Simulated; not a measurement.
Input:
A basis named .json is the Basis Set Exchange file of that set.

Input:
```yaml
crystal:
  periodic: [false, false, false]
  atoms:
    - {symbol: C, position_ang: [1.22893590, -0.26528729, -0.08447538]}
    - {symbol: C, position_ang: [-0.06793587, 0.15138831, 0.51035141]}
    - {symbol: N, position_ang: [-1.18685885, 0.17356122, -0.32737126]}
    - {symbol: H, position_ang: [1.58451835, 0.43047252, -0.86144879]}
    - {symbol: H, position_ang: [2.00333855, -0.32675537, 0.68054974]}
    - {symbol: H, position_ang: [1.15411148, -1.25146100, -0.55780425]}
    - {symbol: H, position_ang: [-0.08027742, 0.88914559, 1.30293866]}
    - {symbol: H, position_ang: [-2.06767242, 0.33444452, 0.13855511]}
    - {symbol: H, position_ang: [-1.25200667, -0.60738096, -0.96644782]}
basis:
  gaussian:
    orbitals: aug-cc-pVTZ
    fitting: {mean_field: def2-universal-jkfit, correlation: aug-cc-pVTZ-RIFIT.json}
magnetization: {spin_polarized: true, initial_magnetization: 1}
correlation: {method: mp2, electrons: outside_noble_gas}
```

**Question.** What final total energy does it print?

**Answer.** -134.23816 Eh (RI-MP2/aug-cc-pVTZ). The basis has 276 functions.
